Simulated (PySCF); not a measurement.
**CH3O− (SMILES C[O-]): levels of theory compared**

We compute a comparison of 3 runs (B3LYP/STO-3G, PBE/STO-3G, UMP2/STO-3G) of CH3O−. Input form: a Python script.

Program for the calculation: PySCF 2.14.0.

2 further runs of the same task are left out: 2 set aside as unsound or not needed.

## 1. Starting point

CH3O− has 5 atoms, charge -1, and is taken as a singlet. As SMILES, `C[O-]`. The C1–H4 distance was set to 1.365 Å, away from the relaxed value.

Bond lengths: C1–O2 1.328 Å, C1–H3 1.137 Å, C1–H5 1.137 Å. Angles: O2–C1–H3 115.8°, O2–C1–H5 115.8°, H3–C1–H5 102.5°. A long bond or contact: C1–H4 1.365 Å.

## 2. A single-point energy at B3LYP/STO-3G (run 1)

start.xyz reads:

```xyz
5
CH3O
C      0.038181    -0.202009     0.128486
O      1.053581    -1.021209    -0.120614
H     -0.999319    -0.658809     0.036286
H     -0.049300     0.896000    -0.677200
H      0.015181     0.253991     1.170086
```

input.py reads:

```python
from pyscf import gto, dft

system = gto.Mole()
system.atom = 'start.xyz'
system.verbose = 3
system.basis = 'sto-3g'
system.max_memory = 1860
system.charge = -1
system.build()

mf = dft.RKS(system)
mf.xc = 'b3lyp'
mf.conv_tol = 1e-10
mf.grids.level = 5
mf.kernel()
if not mf.converged:
    mf = mf.newton().run(mf.mo_coeff, mf.mo_occ)

energy = mf.e_tot
print('E = %.10f Eh' % energy)
```

Command:

```
OMP_NUM_THREADS=1 python input.py
```

Log:

```text
converged SCF energy = -113.349658809956
E = -113.3496588100 Eh
```

It took 3.3 s on 1 thread of Intel Xeon Platinum 8259CL at 2.50GHz (Skylake/Cascade Lake), shared host; peak memory 0.17 GiB.

## 3. The energy at PBE/STO-3G (run 2)

run.py reads:

```python
from pyscf import gto, dft

system = gto.M(
    atom='''
C      0.072152    -0.381742     0.242803
O      1.990980    -1.929805    -0.227927
H     -1.888439    -1.244969     0.068571
H     -0.093163     1.693195    -1.279723
H      0.028688     0.479973     2.211142
''',
    max_memory=1860,
    spin=0,
    verbose=3,
    unit='bohr',
    basis='sto-3g',
    charge=-1,
)

mf = dft.RKS(system, xc='pbe')
mf.conv_tol = 1e-10
mf.grids.level = 5
mf.kernel()
if not mf.converged:
    mf = mf.newton().run(mf.mo_coeff, mf.mo_occ)

e_final = mf.e_tot
print('Final energy', e_final)
```

Command:

```
OMP_NUM_THREADS=1 python run.py
```

Log:

```text
converged SCF energy = -113.219708222191
Final energy -113.21970822219137
```

Run time: 3.3 s. Hardware: 1 thread of Intel Xeon Platinum 8259CL at 2.50GHz (Skylake/Cascade Lake), shared host; peak memory 0.17 GiB.

## 4. The energy at UMP2/STO-3G (run 3)

job.py reads:

```python
from pyscf import gto, mp

mol = gto.M(
    atom='''
C        0.038181      -0.202009       0.128486
O        1.053581      -1.021209      -0.120614
H       -0.999319      -0.658809       0.036286
H       -0.049300       0.896000      -0.677200
H        0.015181       0.253991       1.170086
''',
    basis='sto-3g',
    verbose=3,
    max_memory=1860,
    charge=-1,
)

mf = mol.UHF()
mf.conv_tol = 1e-10
mf.kernel()
if not mf.converged:
    mf = mf.newton().run(mf.mo_coeff, mf.mo_occ)
for _ in range(3):
    mo, _, stable, _ = mf.stability(return_status=True)
    if stable:
        break
    mf.kernel(mf.make_rdm1(mo, mf.mo_occ))

pt = mp.MP2(mf, frozen=2).run()
energy = pt.e_tot
print('E = %.10f Eh' % energy)
```

Command:

```
OMP_NUM_THREADS=1 python job.py
```

Log:

```text
converged SCF energy = -112.683556189782  <S^2> = 4.5135806e-10  2S+1 = 1
<class 'pyscf.scf.uhf.UHF'> wavefunction is stable in the internal stability analysis
E(UMP2) = -112.777841914747  E_corr = -0.0942857249649107
E(SCS-UMP2) = -112.783912623768  E_corr = -0.100356433985777
E = -112.7778419147 Eh
```

Run time: 0.91 s. Hardware: 1 thread of Intel Xeon Platinum 8259CL at 2.50GHz (Skylake/Cascade Lake), shared host; peak memory 0.12 GiB.

## 5. Overview of the runs

```tsv
run	level	integration grid	frozen core orbitals	energy (Eh)	HOMO energy (eV)	LUMO energy (eV)	HOMO–LUMO gap (eV)	wall time
1	B3LYP/STO-3G	5	–	-113.349659	8.26	16.65	8.39	3.3 s
2	PBE/STO-3G	5	–	-113.219708	9.73	15.86	6.12	3.3 s
3	UMP2/STO-3G	–	2	-112.777842	3.88	22.03	18.15	0.91 s
```

## 6. Results

| quantity | value |
| --- | --- |
| run 3: total energy | -112.77784 Eh |
| run 3: HOMO energy (Hartree–Fock orbitals) | 3.88 eV |
| run 3: LUMO energy (Hartree–Fock orbitals) | 22.03 eV |
| run 3: HOMO–LUMO gap (to an unbound level, set by the basis) | 18.15 eV |
| run 3: correlation energy (2 core orbitals frozen) | -94.3 mEh |

What this shows: Totals of different functionals can't be ranked against each other. In runs 1, 2, 3 the HOMO lies above zero, so the outermost electron may be held by the basis alone. In runs 1, 2, 3 the basis is minimal, so the values are rough. All runs together took 7.5 s, the longest 3.3 s.
